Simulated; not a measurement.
`CC(F)=C=N` at its PBE0-D4/def2-TZVP geometry, where that method's forces vanish. The species carries charge 0 and has multiplicity 1.

```xyz
9

C    -0.3747   -0.8709   -0.8891
C     0.5440    0.0181   -0.1440
F     1.8580   -0.1441   -0.4282
C     0.2021    0.9059    0.7571
N    -0.1588    1.8215    1.4853
H    -1.4083   -0.6726   -0.6044
H    -0.1517   -1.9221   -0.6835
H    -0.2745   -0.7057   -1.9661
H    -0.2361    1.5700    2.4729
```

Problem. What forces (eV/Å) does PBE-D4/def2-TZVPP give on these atoms in the Gaussian-basis code of the program? (An estimate is asked.)

Solution. Computed: 
```
C1   0.001  0.015  0.009
C2  -0.364 -0.203 -0.197
F3   0.760 -0.096 -0.174
C4   0.070 -0.260 -0.079
N5  -0.236  0.763  0.214
H6  -0.218  0.023  0.043
H7   0.029 -0.228  0.035
H8   0.002  0.023 -0.233
H9  -0.045 -0.037  0.381
```

Wall times of runs on this molecule (9 atoms): PBE-D4/def2-TZVPP single point, 2.7 s; PBE0-D4/def2-TZVP vibrational analysis, 2.3 min. They ran on 2 threads of Arm Neoverse V2. The hosts were shared, and the program was a development build.
